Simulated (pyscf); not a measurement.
PySCF, gas phase, ωB97X-D3(BJ)/def2-SVP geometries.

Problem. Estimate the classical barrier height and the reaction energy of `[NH2][SiH][NH2]` [doublet] + `[OH]` [doublet] → `[NH2][SiH2][NH2]` + `[O]` [triplet] at PBE0-D3(BJ)/def2-TZVP. The step runs on the triplet surface, breaks H–O and forms H–Si; take the separated reactants as zero.

Solution. ΔE‡ = 6.3 kcal/mol, ΔE = +11.3 kcal/mol. ωB97M-D3(BJ)/def2-TZVP gives 6.8 kcal/mol and +6.9 kcal/mol. Zero-point energy shifts the barrier by -0.7 kcal/mol. It is a hydrogen abstraction, with an imaginary mode of 812i cm⁻¹. On the reactant side the descent ends in a complex, 5.2 kcal/mol under the separated species and 11.3 kcal/mol under the saddle at ωB97X-D3(BJ)/def2-TZVP. At PBE0-D3(BJ) the saddle lies under the separated products. It does so at the level of the geometries too, where the descent on the product side ends in a complex of H₂N–SiH₂–NH₂ and O. Reaching the free products thus takes at least the reaction energy, not just the barrier. This saddle turned up in a search for another step; its sides and bond changes are read from the two ends of the descent. H₂N–SiH•–NH₂ + OH• also meet on a surface of lower spin, which isn't treated here. One saddle was located; it need not be the lowest between these sides. The angle at the transferred H is 129°, so the approach is bent. Left out: the spin-orbit lowering of OH, O.
